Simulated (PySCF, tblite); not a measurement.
# C3H2ClN: diradical character, part 2 of 4

tblite 0.8.0 and PySCF 2.14.0. Atoms count from 0. Earlier steps stand in the parts before.

## Step 8: Diradical character (C₃H₂ClN (triplet)): LC-wPBE/def2-SVP, geometry of multiplicity 1

What the job is given:

```
{"job": {"kind": "bs", "xc": "LC-wPBE", "basis": "def2-SVP", "rks": true, "grid": 1}, "charge": 0, "high_spin_multiplicity": 3}
C     -1.029328    -0.350927     0.049461
N     -0.187728    -1.315118     0.037276
C      0.855639    -0.196156     0.010138
Cl     2.521693    -0.410854    -0.024646
C     -0.021952     0.812185     0.025027
H     -2.124518    -0.428799     0.071947
H     -0.007139     1.899578     0.020941
```

With the program's defaults for keys left out, this is: LC-wPBE/def2-SVP high-spin, broken-symmetry and restricted single points, gas phase.

Log:

```text
high-spin state, multiplicity 3
final grid: 31920 points
cycle   1  E = -629.7437917282  dE = -2.139e-02  |g| = 4.753e-02  |ddm| = 3.432e-01
cycle   2  E = -629.7455257291  dE = -1.734e-03  |g| = 2.881e-02  |ddm| = 9.485e-02
cycle   3  E = -629.7462251860  dE = -6.995e-04  |g| = 1.233e-02  |ddm| = 4.045e-02
cycle   4  E = -629.7466883524  dE = -4.632e-04  |g| = 8.609e-03  |ddm| = 4.244e-02
cycle   5  E = -629.7469384637  dE = -2.501e-04  |g| = 5.654e-03  |ddm| = 2.989e-02
cycle   6  E = -629.7471314806  dE = -1.930e-04  |g| = 3.467e-03  |ddm| = 3.868e-02
cycle   7  E = -629.7471988924  dE = -6.741e-05  |g| = 1.830e-03  |ddm| = 2.381e-02
cycle   8  E = -629.7472224532  dE = -2.356e-05  |g| = 1.151e-03  |ddm| = 1.376e-02
cycle   9  E = -629.7472315775  dE = -9.124e-06  |g| = 7.095e-04  |ddm| = 8.620e-03
cycle  10  E = -629.7472349364  dE = -3.359e-06  |g| = 3.926e-04  |ddm| = 5.786e-03
cycle  11  E = -629.7472357224  dE = -7.860e-07  |g| = 2.399e-04  |ddm| = 2.147e-03
cycle  12  E = -629.7472360034  dE = -2.810e-07  |g| = 7.087e-05  |ddm| = 1.702e-03
cycle  13  E = -629.7472360224  dE = -1.897e-08  |g| = 3.051e-05  |ddm| = 4.158e-04
cycle  14  E = -629.7472360234  dE = -9.873e-10  |g| = 1.338e-05  |ddm| = 8.853e-05
converged SCF energy = -629.7472360234

broken-symmetry state, M_S = 0, start: spins of the second site flipped
final grid: 31920 points
cycle   1  E = -629.7773963848  dE = -3.963e-02  |g| = 7.360e-02  |ddm| = 3.100e-01
cycle   2  E = -629.7927970539  dE = -1.540e-02  |g| = 4.300e-02  |ddm| = 1.900e-01
cycle   3  E = -629.7991645527  dE = -6.367e-03  |g| = 3.231e-02  |ddm| = 1.280e-01
cycle   4  E = -629.8031881445  dE = -4.024e-03  |g| = 1.772e-02  |ddm| = 1.341e-01
cycle   5  E = -629.8042328731  dE = -1.045e-03  |g| = 1.379e-02  |ddm| = 4.934e-02
cycle   6  E = -629.8056273003  dE = -1.394e-03  |g| = 9.849e-03  |ddm| = 8.938e-02
cycle   7  E = -629.8066017641  dE = -9.745e-04  |g| = 6.134e-03  |ddm| = 9.892e-02
cycle   8  E = -629.8069816521  dE = -3.799e-04  |g| = 4.305e-03  |ddm| = 5.644e-02
cycle   9  E = -629.8073500777  dE = -3.684e-04  |g| = 2.268e-03  |ddm| = 8.912e-02
cycle  10  E = -629.8074812640  dE = -1.312e-04  |g| = 1.668e-03  |ddm| = 5.907e-02
cycle  11  E = -629.8075389676  dE = -5.770e-05  |g| = 1.271e-03  |ddm| = 4.119e-02
cycle  12  E = -629.8075716825  dE = -3.271e-05  |g| = 8.962e-04  |ddm| = 3.469e-02
cycle  13  E = -629.8075950025  dE = -2.332e-05  |g| = 6.188e-04  |ddm| = 3.934e-02
cycle  14  E = -629.8076034037  dE = -8.401e-06  |g| = 3.905e-04  |ddm| = 2.263e-02
cycle  15  E = -629.8076067100  dE = -3.306e-06  |g| = 3.076e-04  |ddm| = 1.258e-02
cycle  16  E = -629.8076096339  dE = -2.924e-06  |g| = 1.560e-04  |ddm| = 1.439e-02
cycle  17  E = -629.8076095075  dE =  1.265e-07  |g| = 1.487e-04  |ddm| = 9.427e-04
cycle  18  E = -629.8076100654  dE = -5.579e-07  |g| = 1.434e-04  |ddm| = 3.147e-03
cycle  19  E = -629.8076108507  dE = -7.853e-07  |g| = 1.274e-04  |ddm| = 4.981e-03
cycle  20  E = -629.8076134769  dE = -2.626e-06  |g| = 8.312e-05  |ddm| = 1.884e-02
cycle  21  E = -629.8076147089  dE = -1.232e-06  |g| = 5.189e-05  |ddm| = 1.430e-02
cycle  22  E = -629.8076153681  dE = -6.592e-07  |g| = 4.482e-05  |ddm| = 1.106e-02
cycle  23  E = -629.8076158321  dE = -4.640e-07  |g| = 5.516e-05  |ddm| = 1.319e-02
cycle  24  E = -629.8076159325  dE = -1.004e-07  |g| = 5.032e-05  |ddm| = 8.327e-03
cycle  25  E = -629.8076159316  dE =  8.895e-10  |g| = 3.196e-05  |ddm| = 1.896e-04
converged SCF energy = -629.8076159316

<S^2> high spin = 2.0061, broken symmetry = 0.0000
E(HS) - E(BS) = 13251.86 cm-1
J_noodleman = -13251.86 cm-1
J_unprojected = -6625.93 cm-1
J_yamaguchi = -6605.83 cm-1

restricted closed-shell singlet
final grid: 31920 points
cycle   1  E = -629.7939316198  dE = -3.327e-03  |g| = 2.496e-01  |ddm| = 4.558e-01
cycle   2  E = -629.7935893571  dE =  3.423e-04  |g| = 2.493e-01  |ddm| = 3.870e-01
cycle   3  E = -629.8074046996  dE = -1.382e-02  |g| = 1.826e-02  |ddm| = 2.018e-01
cycle   4  E = -629.8075173497  dE = -1.127e-04  |g| = 8.441e-03  |ddm| = 1.984e-02
cycle   5  E = -629.8075871402  dE = -6.979e-05  |g| = 5.169e-03  |ddm| = 2.200e-02
cycle   6  E = -629.8076102617  dE = -2.312e-05  |g| = 2.232e-03  |ddm| = 1.392e-02
cycle   7  E = -629.8076156460  dE = -5.384e-06  |g| = 5.106e-04  |ddm| = 8.618e-03
cycle   8  E = -629.8076159715  dE = -3.255e-07  |g| = 1.183e-04  |ddm| = 2.402e-03
cycle   9  E = -629.8076159816  dE = -1.010e-08  |g| = 4.247e-05  |ddm| = 4.029e-04
cycle  10  E = -629.8076159825  dE = -9.097e-10  |g| = 1.112e-05  |ddm| = 1.166e-04
converged SCF energy = -629.8076159825
```

Wall time 14 s (1 thread of Arm Neoverse V2, shared host); peak memory 0.36 GiB.

The broken-symmetry state collapsed to a closed shell, so its J has no meaning.

From this job:

| quantity | value |
| --- | --- |
| closed shell less high spin | -37.9 kcal/mol |

## Step 9: Diradical character (C₃H₂ClN (triplet)): r2SCAN/def2-SVP, geometry of multiplicity 1

Settings changed since step 8:

```diff
@@ -1,2 +1,2 @@
-{"job": {"kind": "bs", "xc": "LC-wPBE", "basis": "def2-SVP", "rks": true, "grid": 1}, "charge": 0, "high_spin_multiplicity": 3}
+{"job": {"kind": "bs", "xc": "r2SCAN", "basis": "def2-SVP", "rks": true, "grid": 2}, "charge": 0, "high_spin_multiplicity": 3}
 C     -1.029328    -0.350927     0.049461
```

Level: r2SCAN/def2-SVP high-spin, broken-symmetry and restricted single points, gas phase.

Log:

```text
high-spin state, multiplicity 3
final grid: 67112 points
cycle   1  E = -629.8722947262  dE = -2.443e-02  |g| = 7.998e-02  |ddm| = 5.524e-01
cycle   2  E = -629.8679493648  dE =  4.345e-03  |g| = 1.235e-01  |ddm| = 2.577e-01
cycle   3  E = -629.8768839565  dE = -8.935e-03  |g| = 1.886e-02  |ddm| = 1.772e-01
cycle   4  E = -629.8770133772  dE = -1.294e-04  |g| = 1.847e-02  |ddm| = 3.472e-02
cycle   5  E = -629.8772481173  dE = -2.347e-04  |g| = 8.327e-03  |ddm| = 3.672e-02
cycle   6  E = -629.8773174589  dE = -6.934e-05  |g| = 4.259e-03  |ddm| = 2.289e-02
cycle   7  E = -629.8773290587  dE = -1.160e-05  |g| = 1.483e-03  |ddm| = 7.568e-03
cycle   8  E = -629.8773306959  dE = -1.637e-06  |g| = 5.397e-04  |ddm| = 3.226e-03
cycle   9  E = -629.8773309255  dE = -2.295e-07  |g| = 2.645e-04  |ddm| = 1.138e-03
cycle  10  E = -629.8773309853  dE = -5.983e-08  |g| = 1.136e-04  |ddm| = 5.514e-04
cycle  11  E = -629.8773310021  dE = -1.684e-08  |g| = 5.520e-05  |ddm| = 3.919e-04
cycle  12  E = -629.8773310039  dE = -1.731e-09  |g| = 3.323e-05  |ddm| = 1.257e-04
converged SCF energy = -629.8773310039

broken-symmetry state, M_S = 0, start: spins of the second site flipped
final grid: 67112 points
cycle   1  E = -629.9194346147  dE = -5.462e-02  |g| = 1.127e-01  |ddm| = 8.273e-01
cycle   2  E = -629.8975220181  dE =  2.191e-02  |g| = 2.323e-01  |ddm| = 3.941e-01
cycle   3  E = -629.9258860769  dE = -2.836e-02  |g| = 3.915e-02  |ddm| = 2.836e-01
cycle   4  E = -629.9265666299  dE = -6.806e-04  |g| = 1.645e-02  |ddm| = 4.749e-02
cycle   5  E = -629.9267512059  dE = -1.846e-04  |g| = 8.747e-03  |ddm| = 2.611e-02
cycle   6  E = -629.9268428464  dE = -9.164e-05  |g| = 7.021e-03  |ddm| = 2.128e-02
cycle   7  E = -629.9269568853  dE = -1.140e-04  |g| = 4.205e-03  |ddm| = 2.884e-02
cycle   8  E = -629.9270638975  dE = -1.070e-04  |g| = 3.110e-03  |ddm| = 4.021e-02
cycle   9  E = -629.9271275358  dE = -6.364e-05  |g| = 1.837e-03  |ddm| = 3.458e-02
cycle  10  E = -629.9271650596  dE = -3.752e-05  |g| = 1.228e-03  |ddm| = 3.103e-02
cycle  11  E = -629.9271895925  dE = -2.453e-05  |g| = 7.375e-04  |ddm| = 3.307e-02
cycle  12  E = -629.9271984831  dE = -8.891e-06  |g| = 9.054e-04  |ddm| = 1.976e-02
cycle  13  E = -629.9272023267  dE = -3.844e-06  |g| = 6.786e-04  |ddm| = 1.447e-02
cycle  14  E = -629.9272052865  dE = -2.960e-06  |g| = 2.436e-04  |ddm| = 1.737e-02
cycle  15  E = -629.9272056010  dE = -3.145e-07  |g| = 2.338e-04  |ddm| = 4.410e-03
cycle  16  E = -629.9272057680  dE = -1.670e-07  |g| = 7.024e-05  |ddm| = 3.060e-03
cycle  17  E = -629.9272058142  dE = -4.617e-08  |g| = 4.799e-05  |ddm| = 1.338e-03
cycle  18  E = -629.9272058373  dE = -2.319e-08  |g| = 3.438e-05  |ddm| = 8.230e-04
cycle  19  E = -629.9272058619  dE = -2.452e-08  |g| = 2.669e-05  |ddm| = 1.047e-03
cycle  20  E = -629.9272058815  dE = -1.966e-08  |g| = 1.816e-05  |ddm| = 1.129e-03
cycle  21  E = -629.9272058874  dE = -5.862e-09  |g| = 1.400e-05  |ddm| = 4.406e-04
converged SCF energy = -629.9272058874

<S^2> high spin = 2.0081, broken symmetry = 0.0485
E(HS) - E(BS) = 10946.27 cm-1
J_noodleman = -10946.27 cm-1
J_unprojected = -5473.14 cm-1
J_yamaguchi = -5585.88 cm-1

restricted closed-shell singlet
final grid: 67112 points
cycle   1  E = -629.7764324188  dE =  1.312e-01  |g| = 7.255e-01  |ddm| = 1.155e+00
cycle   2  E = -629.3036344918  dE =  4.728e-01  |g| = 1.574e+00  |ddm| = 2.206e+00
cycle   3  E = -629.9167204632  dE = -6.131e-01  |g| = 1.874e-01  |ddm| = 1.310e+00
cycle   4  E = -629.9229019737  dE = -6.182e-03  |g| = 1.314e-01  |ddm| = 3.020e-01
cycle   5  E = -629.9269698389  dE = -4.068e-03  |g| = 2.847e-02  |ddm| = 1.355e-01
cycle   6  E = -629.9271690980  dE = -1.993e-04  |g| = 7.840e-03  |ddm| = 3.121e-02
cycle   7  E = -629.9271844125  dE = -1.531e-05  |g| = 1.763e-03  |ddm| = 8.876e-03
cycle   8  E = -629.9271850727  dE = -6.602e-07  |g| = 8.160e-04  |ddm| = 2.777e-03
cycle   9  E = -629.9271852645  dE = -1.918e-07  |g| = 1.623e-04  |ddm| = 1.349e-03
cycle  10  E = -629.9271852721  dE = -7.680e-09  |g| = 2.651e-05  |ddm| = 2.981e-04
converged SCF energy = -629.9271852721
```

Wall time 23 s (1 thread of Arm Neoverse V2, shared host); peak memory 0.39 GiB.

J and the spin gap of this run are not to be taken as properties: the broken-symmetry state has ⟨S²⟩ 0.05 where antiparallel sites give about 1.0, so the electrons meant to stay apart are largely paired.

From this job:

| quantity | value |
| --- | --- |
| closed shell less high spin | -31.3 kcal/mol |

## Step 10: Diradical character (C₃H₂ClN (triplet)): LC-wPBE/def2-SVP in acetonitrile, geometry of multiplicity 1

Settings changed since step 9:

```diff
@@ -1,2 +1,2 @@
-{"job": {"kind": "bs", "xc": "r2SCAN", "basis": "def2-SVP", "rks": true, "grid": 2}, "charge": 0, "high_spin_multiplicity": 3}
+{"job": {"kind": "bs", "xc": "LC-wPBE", "basis": "def2-SVP", "rks": true, "grid": 1, "solvent": "acetonitrile"}, "charge": 0, "high_spin_multiplicity": 3}
 C     -1.029328    -0.350927     0.049461
```

Level: LC-wPBE/def2-SVP high-spin, broken-symmetry and restricted single points, IEF-PCM acetonitrile.

Log:

```text
high-spin state, multiplicity 3
final grid: 31920 points
cycle   1  E = -629.6881574849  dE =  1.096e+00  |g| = 3.327e-01  |ddm| = 2.265e+00
cycle   2  E = -629.6997614626  dE = -1.160e-02  |g| = 3.428e-01  |ddm| = 6.058e-01
cycle   3  E = -629.7523111081  dE = -5.255e-02  |g| = 3.933e-02  |ddm| = 2.979e-01
cycle   4  E = -629.7533999193  dE = -1.089e-03  |g| = 2.160e-02  |ddm| = 8.724e-02
cycle   5  E = -629.7537713480  dE = -3.714e-04  |g| = 6.506e-03  |ddm| = 3.550e-02
cycle   6  E = -629.7539006818  dE = -1.293e-04  |g| = 4.561e-03  |ddm| = 2.336e-02
cycle   7  E = -629.7539996398  dE = -9.896e-05  |g| = 3.367e-03  |ddm| = 2.202e-02
cycle   8  E = -629.7540812051  dE = -8.157e-05  |g| = 2.022e-03  |ddm| = 2.546e-02
cycle   9  E = -629.7541204470  dE = -3.924e-05  |g| = 1.192e-03  |ddm| = 2.089e-02
cycle  10  E = -629.7541314449  dE = -1.100e-05  |g| = 6.373e-04  |ddm| = 1.125e-02
cycle  11  E = -629.7541337547  dE = -2.310e-06  |g| = 3.193e-04  |ddm| = 4.562e-03
cycle  12  E = -629.7541342554  dE = -5.007e-07  |g| = 1.513e-04  |ddm| = 1.807e-03
cycle  13  E = -629.7541343489  dE = -9.343e-08  |g| = 1.053e-04  |ddm| = 7.608e-04
cycle  14  E = -629.7541343792  dE = -3.039e-08  |g| = 4.825e-05  |ddm| = 3.477e-04
cycle  15  E = -629.7541343874  dE = -8.136e-09  |g| = 1.746e-05  |ddm| = 2.465e-04
converged SCF energy = -629.7541343874

broken-symmetry state, M_S = 0, start: spins of the second site flipped
final grid: 31920 points
cycle   1  E = -629.7819581362  dE = -3.943e-02  |g| = 7.621e-02  |ddm| = 3.121e-01
cycle   2  E = -629.7984139527  dE = -1.646e-02  |g| = 4.604e-02  |ddm| = 1.953e-01
cycle   3  E = -629.8051051679  dE = -6.691e-03  |g| = 3.414e-02  |ddm| = 1.230e-01
cycle   4  E = -629.8102297045  dE = -5.125e-03  |g| = 1.934e-02  |ddm| = 1.585e-01
cycle   5  E = -629.8113215739  dE = -1.092e-03  |g| = 1.350e-02  |ddm| = 5.027e-02
cycle   6  E = -629.8125902385  dE = -1.269e-03  |g| = 1.013e-02  |ddm| = 8.102e-02
cycle   7  E = -629.8135999492  dE = -1.010e-03  |g| = 6.953e-03  |ddm| = 1.015e-01
cycle   8  E = -629.8140050111  dE = -4.051e-04  |g| = 4.507e-03  |ddm| = 5.512e-02
cycle   9  E = -629.8143986395  dE = -3.936e-04  |g| = 2.691e-03  |ddm| = 8.368e-02
cycle  10  E = -629.8145863079  dE = -1.877e-04  |g| = 1.885e-03  |ddm| = 7.078e-02
cycle  11  E = -629.8146594489  dE = -7.314e-05  |g| = 1.514e-03  |ddm| = 4.476e-02
cycle  12  E = -629.8147025167  dE = -4.307e-05  |g| = 9.566e-04  |ddm| = 3.875e-02
cycle  13  E = -629.8147327708  dE = -3.025e-05  |g| = 6.943e-04  |ddm| = 4.254e-02
cycle  14  E = -629.8147429360  dE = -1.017e-05  |g| = 4.560e-04  |ddm| = 2.214e-02
cycle  15  E = -629.8147490988  dE = -6.163e-06  |g| = 3.279e-04  |ddm| = 1.929e-02
cycle  16  E = -629.8147532969  dE = -4.198e-06  |g| = 1.628e-04  |ddm| = 1.997e-02
cycle  17  E = -629.8147532333  dE =  6.366e-08  |g| = 1.458e-04  |ddm| = 7.285e-04
cycle  18  E = -629.8147539261  dE = -6.928e-07  |g| = 1.312e-04  |ddm| = 4.521e-03
cycle  19  E = -629.8147554610  dE = -1.535e-06  |g| = 1.067e-04  |ddm| = 1.218e-02
cycle  20  E = -629.8147563714  dE = -9.104e-07  |g| = 4.579e-05  |ddm| = 1.677e-02
cycle  21  E = -629.8147563944  dE = -2.303e-08  |g| = 4.998e-05  |ddm| = 4.390e-03
cycle  22  E = -629.8147564187  dE = -2.426e-08  |g| = 2.365e-05  |ddm| = 2.247e-03
cycle  23  E = -629.8147564176  dE =  1.014e-09  |g| = 6.145e-06  |ddm| = 3.444e-04
converged SCF energy = -629.8147564176

<S^2> high spin = 2.0060, broken symmetry = 0.0000
E(HS) - E(BS) = 13305.00 cm-1
J_noodleman = -13305.00 cm-1
J_unprojected = -6652.50 cm-1
J_yamaguchi = -6632.64 cm-1

restricted closed-shell singlet
final grid: 31920 points
cycle   1  E = -629.8034815279  dE = -3.807e-03  |g| = 2.274e-01  |ddm| = 4.110e-01
cycle   2  E = -629.8037736327  dE = -2.921e-04  |g| = 2.219e-01  |ddm| = 3.395e-01
cycle   3  E = -629.8145643217  dE = -1.079e-02  |g| = 1.755e-02  |ddm| = 1.754e-01
cycle   4  E = -629.8146673174  dE = -1.030e-04  |g| = 7.597e-03  |ddm| = 1.802e-02
cycle   5  E = -629.8147316712  dE = -6.435e-05  |g| = 4.329e-03  |ddm| = 2.130e-02
cycle   6  E = -629.8147514051  dE = -1.973e-05  |g| = 1.996e-03  |ddm| = 1.303e-02
cycle   7  E = -629.8147561139  dE = -4.709e-06  |g| = 4.539e-04  |ddm| = 8.042e-03
cycle   8  E = -629.8147564133  dE = -2.994e-07  |g| = 9.269e-05  |ddm| = 2.264e-03
cycle   9  E = -629.8147564194  dE = -6.119e-09  |g| = 3.428e-05  |ddm| = 3.077e-04
converged SCF energy = -629.8147564194
```

It took 8.5 s on 1 thread of Arm Neoverse V2, shared host; peak memory 0.4 GiB.

The broken-symmetry state collapsed to a closed shell, so its J has no meaning.

In short:

| quantity | value |
| --- | --- |
| closed shell less high spin | -38.0 kcal/mol |

## Step 11: Diradical character (C₃H₂ClN (triplet)): CASSCF and SC-NEVPT2/def2-SVP (2,2), geometry of multiplicity 1

What the job is given:

```
{"job": {"kind": "cas", "basis": "def2-SVP", "active": "natural", "max": 8, "xc": "HF"}, "charge": 0, "high_spin_multiplicity": 3}
C     -1.029328    -0.350927     0.049461
N     -0.187728    -1.315118     0.037276
C      0.855639    -0.196156     0.010138
Cl     2.521693    -0.410854    -0.024646
C     -0.021952     0.812185     0.025027
H     -2.124518    -0.428799     0.071947
H     -0.007139     1.899578     0.020941
```

With the program's defaults for keys left out, this is: CASSCF and SC-NEVPT2/def2-SVP spin states, gas phase.

Log:

```text
start orbitals: natural orbitals of the high-spin HF determinant (converged)
active space: 2 electrons in 2 orbitals, 21 closed; orbitals optimised for multiplicities 3 1
macro   0  E = -628.2589412022  dE =  0.000e+00  |g| = 1.359e-01
macro   1  E = -628.2616493680  dE = -2.708e-03  |g| = 4.967e-02
macro   2  E = -628.2626018075  dE = -9.524e-04  |g| = 3.344e-02
macro   3  E = -628.2630993249  dE = -4.975e-04  |g| = 2.723e-02
macro   4  E = -628.2634857704  dE = -3.864e-04  |g| = 2.134e-02
macro   5  E = -628.2636870957  dE = -2.013e-04  |g| = 1.533e-02
macro   6  E = -628.2637831137  dE = -9.602e-05  |g| = 8.470e-03
macro   7  E = -628.2637971264  dE = -1.401e-05  |g| = 3.915e-03
macro   8  E = -628.2637990089  dE = -1.882e-06  |g| = 1.653e-03
macro   9  E = -628.2637992416  dE = -2.327e-07  |g| = 2.706e-04
macro  10  E = -628.2637992553  dE = -1.374e-08  |g| = 7.074e-05
CASSCF converged, mean energy = -628.2637992553
2S+1 = 3  root 0  E(CAS) = -628.22595575  E(NEVPT2) = -628.88115084  occupations 1.000 1.000
2S+1 = 1  root 0  E(CAS) = -628.30164276  E(NEVPT2) = -628.97229941  occupations 1.873 0.127
2S+1 = 1  root 1  E(CAS) = -628.06925484  E(NEVPT2) = -628.85480959  occupations 1.504 0.496
2S+1 = 1  root 2  E(CAS) = -627.94526555  E(NEVPT2) = -628.73706336  occupations 1.936 0.064
D(spin-spin) = -0.2585 cm-1, E/D = 0.068
D(spin-orbit) = 0.0000 cm-1, D(total) = -0.2585 cm-1, E/D = 0.068
```

It took 2 s on 1 thread of Arm Neoverse V2, shared host; peak memory 0.4 GiB.

From this job:

| quantity | value |
| --- | --- |
| low less high spin (NEVPT2) | -57.2 kcal/mol |
| diradical index y0 | 0.13 |
| zero-field D | -0.259 cm⁻¹ |

## Step 12: Diradical character (C₃H₂ClN (triplet)): CASSCF and SC-NEVPT2/def2-SVP (2,2), geometry of multiplicity 3

What the job is given:

```
{"job": {"kind": "cas", "basis": "def2-SVP", "active": "magnetic"}, "charge": 0, "high_spin_multiplicity": 3}
C     -1.044463    -0.276442     0.049516
N     -0.084247    -1.275406     0.032645
C      0.866378    -0.281681     0.010659
Cl     2.544723    -0.434291    -0.025268
C     -0.083705     0.791298     0.026835
H     -2.126795    -0.394533     0.072518
H     -0.065224     1.880964     0.023240
```

Method: CASSCF and SC-NEVPT2/def2-SVP spin states, gas phase.

Log:

```text
start orbitals: natural orbitals of the high-spin HF determinant (converged)
active space: 2 electrons in 2 orbitals, 21 closed; orbitals optimised for multiplicities 3 1
macro   0  E = -628.2708901134  dE =  0.000e+00  |g| = 4.842e-02
macro   1  E = -628.2714802859  dE = -5.902e-04  |g| = 3.690e-02
macro   2  E = -628.2715898921  dE = -1.096e-04  |g| = 1.274e-02
macro   3  E = -628.2716068227  dE = -1.693e-05  |g| = 3.384e-03
macro   4  E = -628.2716099468  dE = -3.124e-06  |g| = 1.722e-03
macro   5  E = -628.2716113697  dE = -1.423e-06  |g| = 1.502e-03
macro   6  E = -628.2716136594  dE = -2.290e-06  |g| = 1.914e-03
macro   7  E = -628.2716156319  dE = -1.972e-06  |g| = 1.754e-03
macro   8  E = -628.2716164860  dE = -8.540e-07  |g| = 9.470e-04
macro   9  E = -628.2716168331  dE = -3.471e-07  |g| = 5.787e-04
macro  10  E = -628.2716171381  dE = -3.050e-07  |g| = 7.592e-04
macro  11  E = -628.2716175938  dE = -4.557e-07  |g| = 1.023e-03
macro  12  E = -628.2716179615  dE = -3.678e-07  |g| = 7.630e-04
macro  13  E = -628.2716180802  dE = -1.187e-07  |g| = 2.626e-04
macro  14  E = -628.2716180945  dE = -1.426e-08  |g| = 4.518e-05
CASSCF converged, mean energy = -628.2716180945
2S+1 = 3  root 0  E(CAS) = -628.27691999  E(NEVPT2) = -628.94599763  occupations 1.000 1.000
2S+1 = 1  root 0  E(CAS) = -628.26631620  E(NEVPT2) = -628.97414779  occupations 1.082 0.918
2S+1 = 1  root 1  E(CAS) = -628.21391914  E(NEVPT2) = -628.93169451  occupations 1.992 0.008
2S+1 = 1  root 2  E(CAS) = -628.12334297  E(NEVPT2) = -628.84213065  occupations 1.993 0.007
D(spin-spin) = 0.1543 cm-1, E/D = 0.032
D(spin-orbit) = 0.0000 cm-1, D(total) = 0.1543 cm-1, E/D = 0.032
```

Wall time 2 s (1 thread of Arm Neoverse V2, shared host); peak memory 0.4 GiB.

Key values:

| quantity | value |
| --- | --- |
| J (CASSCF) | 1164 cm⁻¹ |
| J (NEVPT2) | -3089 cm⁻¹ |
| low less high spin (NEVPT2) | -17.7 kcal/mol |
| diradical index y0 | 0.92 |
| zero-field D | 0.154 cm⁻¹ |

(Continued in part 3 of 4.)
